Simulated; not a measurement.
in.yaml

```yaml
crystal:
  periodic: [false, false, false]
  atoms:
    - {symbol: Al, position_ang: [0.000000, 0.182013, 1.306388]}
    - {symbol: S, position_ang: [0.000000, 0.338637, -1.010374]}
    - {symbol: B, position_ang: [0.000000, -1.234666, -0.224295]}
    - {symbol: H, position_ang: [0.000000, -2.402343, -0.422520]}
basis:
  gaussian: {orbitals: cc-pVDZ}
total_charge: 1
magnetization: {spin_polarized: true, initial_magnetization: 3}
hamiltonian: {xc: {name: PBE}}
correlation: {method: bccd, electrons: valence}
```

```sh
$ dft run in.yaml --threads 1 --pin off --events-out ev --progress --plain --max-ram 2393MiB
```

Task: One thing in this input was set wrong on purpose, beside settings that are merely unusual. What is the gravest fault, and what does the program do?

Result: Multiplicity of wrong parity. How the run ends: refused.
```
Error: a molecule whose nuclei and cores have a total charge of 35 cannot have a net charge of 1 together with 3 unpaired electrons
```

The BCCD/cc-pVDZ run behind this (4 atoms in its input) lasted 0.03 s of wall time on one thread of Intel Xeon at 2.6 GHz. The host was shared, so the time is rough. The program was a development build.
